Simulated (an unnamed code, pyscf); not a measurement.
`[CH2]=[CH2]` + `[FH]` → `[CH3][CH2][F]`, an addition across a multiple bond or ene-type step on the singlet surface: F–H broken, C–F, C–H formed. PySCF, gas phase, ωB97X-D3(BJ)/def2-SVP geometries. Wave-function energies: unnamed code, frozen core, RHF or UHF references. In kcal/mol, from the separated reactants.

Cost: rough CPU time of the saddle's run relative to CCSD(T)/cc-pV(D+d)Z, from one job on a shared machine, with the HF step and its search for lower states.

```
level                   barrier  reaction energy  cost
----------------------  -------  ---------------  ----
ωB97X-D3(BJ)/def2-TZVP    42.62           -22.02     –
PBE0-D3(BJ)/def2-TZVP     39.62           -22.61     –
CCSD(T)/cc-pV(D+d)Z       49.04           -17.94     1
CCSDT(Q)/cc-pV(D+d)Z      48.71           -17.78   200
CCSD(T)/cc-pV(T+d)Z       48.70           -16.75    11
CCSD(T)/cc-pV(Q+d)Z       48.25           -16.12     –
```

In cc-pV(D+d)Z, going from CCSD(T) to CCSDT(Q) shifts the barrier by -0.33 and the reaction energy by +0.16 kcal/mol. With HF in the quadruple-zeta basis and the correlation energy extrapolated as X⁻³ from X = 3, 4, CCSD(T) gives 47.72 and -16.19; adding the double-zeta shift gives ΔE‡ = 47.38 and ΔE = -16.03 kcal/mol, without core correlation, relativity or geometry relaxation at these levels. On the reactant side the descent ends in a complex, 5.61 kcal/mol under the separated species and 48.23 kcal/mol under the saddle at ωB97X-D3(BJ)/def2-TZVP. This is the saddle that the search found; another between the same sides may lie lower.
